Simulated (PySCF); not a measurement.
C3H8N (doublet state).
Structure used (GFN2-xTB), in Å, numbered top down from 1:
```xyz
12
C3H8N angstrom
C     -1.4518    0.2220    0.1332
C     -0.2998   -0.7981    0.0038
C      0.9242   -0.2101   -0.5867
N      1.8657    0.4290    0.2188
H     -1.7252    0.6064   -0.8466
H     -2.3261   -0.2456    0.5807
H     -1.1504    1.0604    0.7583
H     -0.6452   -1.6278   -0.6174
H     -0.0741   -1.1914    0.9995
H      1.0220   -0.0788   -1.6479
H      2.3098    1.2417   -0.1879
H      1.5520    0.5915    1.1663
```

The hyperfine couplings belong to this conformer and change with its torsions.

The species is `CC[CH]N` [radical].

Method used: UKS B3LYP, pcH-1 on C H N, non-relativistic, mean-field spin-orbit, GIAO (PySCF 2.14.0). The structure is a single GFN2-xTB conformer in the gas phase; no vibrational or solvent corrections. The geometry wasn't refined by DFT: couplings that depend on bond lengths, twists or pyramidal angles can differ widely from those at the functional's own minimum. The SCF solution wasn't tested for stability.

**Question.** What is the g tensor, term by term?

**Answer.** 
| Δg (ppm) | 1 | 2 | 3 |
| --- | --- | --- | --- |
| relativistic mass correction | -176 | -176 | -176 |
| gauge correction | -3 | 31 | 32 |
| orbital Zeeman/spin–orbit | -57 | 583 | 1089 |
| total | -236 | 438 | 945 |

So g = 2.00208, 2.00276, 2.00326 and g_iso = 2.00270; the tensor is rhombic: the two nearest values differ by 43 % of g3 − g1. Axes: g2 points within 7° of the C3–N4 bond.

**Question.** What are the electron Larmor frequencies g μB B/h along the three axes at 1200 mT?

**Answer.** 33.6260, 33.6373, 33.6458 GHz for g1, g2 and g3, a range of 19.8 MHz.

**Question.** What effective moment and Curie constant follow for a powder?

**Answer.** With the mean of g² = 4.0108 and S(S+1) = 0.75: μ_eff = √(⟨g²⟩S(S+1)) = 1.734 μB and χT = 0.12505·⟨g²⟩·S(S+1) = 0.376 cm³ K/mol (cgs; spin-Hamiltonian part alone).

**Question.** At 9.441 GHz, how far is the centre of the isotropic spectrum from where a free electron (g = 2.002319) resonates?

**Answer.** B = hν/(g μB) with μB/h = 13.99624 MHz/mT gives 336.88 mT for the free electron and 336.81 mT at g_iso, 0.06 mT lower.

**Question.** In a frozen sample, at which fields do the three g values resonate at 9.5, 34, 94 and 263 GHz (hyperfine left aside), and which band first spreads them over more than twice a line width of 1.0 mT?

**Answer.** 
| band | GHz | B(g3) mT | B(g2) mT | B(g1) mT | spread mT |
| --- | --- | --- | --- | --- | --- |
| X | 9.5 | 338.82 | 338.91 | 339.02 | 0.20 |
| Q | 34.0 | 1212.63 | 1212.94 | 1213.35 | 0.72 |
| W | 94.0 | 3352.57 | 3353.42 | 3354.55 | 1.98 |
| J | 263.0 | 9380.07 | 9382.44 | 9385.60 | 5.53 |

The spread grows in proportion to the frequency. J band is the first where it exceeds 2.0 mT.

The Mulliken spin populations are largest on C3 (+0.87), N4 (+0.15) and C2 (-0.06). The angles at C3 add up to 358.8°, so it is planar; its axial dipolar tensor and the negative coupling of its proton fit spin in a p orbital normal to that plane.

The HOMO–LUMO gaps are 4.60 eV among the α and 7.67 eV among the β orbitals.

The PySCF run behind this (12 atoms in its input) took 16 s of wall time on one thread (processor not recorded).
